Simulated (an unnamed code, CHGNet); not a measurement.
Voigt–Reuss–Hill shear modulus (GPa) of 23 elemental solids other than molecular ones, computed with the machine-learned potential CHGNet 0.3.0 (trained on PBE and PBE+U data) and with r²SCAN (unnamed code, PAW). The set holds measured phases with no doubt noted on the run or the magnetic state but for the caveats below. 5 more of the class have both values but aren't in it, for one of these reasons: built or high-temperature cells, doubts on the run or the magnetic state, unlike cells, values of zero, layered or molecular crystals. Solids without a value at one level (not run, failed, or a magnetic order lost), or held back for tests, aren't counted.

All rows, in order of the shift (worked out from unrounded values):

| solid | CHGNet 0.3.0 | r²SCAN | shift (%) |
|---|---|---|---|
| bcc K | 2.76 | 1.23 | -56 |
| bcc Rb | 1.79 | 0.93 | -48 |
| bcc Li | 5.93 | 5.01 | -15.5 |
| fcc Sr | 6.01 | 5.19 | -13.6 |
| hcp Tl | 3.40 | 4.10 | +21 |
| fcc Pd | 30.6 | 39.5 | +29 |
| fcc Pt | 30.8 | 52.0 | +69 |
| diamond-structure Si | 38.7 | 68.6 | +77 |
| fcc Cu | 31.1 | 59.2 | +90 |
| fcc Ag | 14.6 | 29.8 | +104 |
| diamond | 262 | 549 | +110 |
| bcc Ba | 2.91 | 6.15 | +111 |
| fcc Ca | 4.43 | 9.46 | +113 |
| hcp Mg | 9.60 | 23.9 | +149 |
| fcc Rh | 57.7 | 164 | +184 |
| fcc Au | 7.39 | 22.7 | +207 |
| hcp Y | 7.99 | 24.7 | +210 |
| fcc Ir | 76.8 | 239 | +212 |
| hcp Zn | 14.9 | 52.7 | +253 |
| fcc Pb | 2.47 | 10.3 | +317 |
| hcp Zr | 9.48 | 40.9 | +331 |
| fcc Al | 6.65 | 35.5 | +433 |
| hcp Os | 51.2 | 281 | +450 |

The shift from CHGNet 0.3.0 to r²SCAN has a median of +111 %, and eight in ten lie between -15.1 % and +328 %; r²SCAN is the larger in 19 of 23. Each level is at its own cell, so the shift holds the change of volume too.

The unnamed code's runs of these crystals have no spin polarisation. A magnetic state wasn't tried for fcc Pd, fcc Pt, hcp Y, fcc Rh with meta-GGA or hybrid levels, which favour moments.

Spin–orbit coupling is left out, also for the solids with elements from indium on (fcc Pt, hcp Os, bcc Ba, hcp Tl, fcc Ir, fcc Pb, fcc Au); its size isn't shown.

Each level is taken at its own relaxed cell. The unnamed code's density-functional and Hartree–Fock values are scalar-relativistic unless marked +SOC, with PAW data made under PBE.
